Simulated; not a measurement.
**1T (CdI2-type) TaSe2 (undistorted form, which takes a superstructure on cooling)**

Method: r²SCAN (PAW).

Run with plane-wave cutoff 560 eV, 18×18×10 k mesh (along the axes of the cell as run), Fermi–Dirac smearing 0.05 eV, scalar-relativistic PAW data made under PBE.

Cell (relaxed at this level):

TaSe2 is modelled in the trigonal space group P-3m1 (No. 164), the CdI2 type structure, Pearson symbol hP3. Cell: a = b = 3.5063 Å, c = 6.5537 Å, α = β = 90.00°, γ = 120.00°. Ta on 1a is surrounded by 6 Se at 2.598 Å (octahedral). Se on 2d is surrounded by 3 Ta at 2.598 Å (trigonal pyramidal). (Neighbours: up to the widest gap in distance over summed covalent radii, below 1.35, at either atom; cation-cation and far metal-metal contacts left out.)

bulk modulus: 19.1 GPa
band gap: zero (no gap)
pressure derivative B′ of the bulk modulus: 16.3

Note: the cell comes from a level without a dispersion term, which matters for the spacing of layers, chains or molecules; the relaxation could not lower the start's symmetry, so the cell can be a saddle point above a distorted one; the bulk modulus comes from volumes at which shape and atoms were relaxed; the cell has widely spaced layers and the level no dispersion term, so their spacing and the moduli can rest on weak binding.

Spin–orbit coupling is not included; it can open a gap where bands touch, and shift volumes and moduli.

Static lattice: no zero-point or thermal effects.

Computing time: around 40 core-minutes (rough).
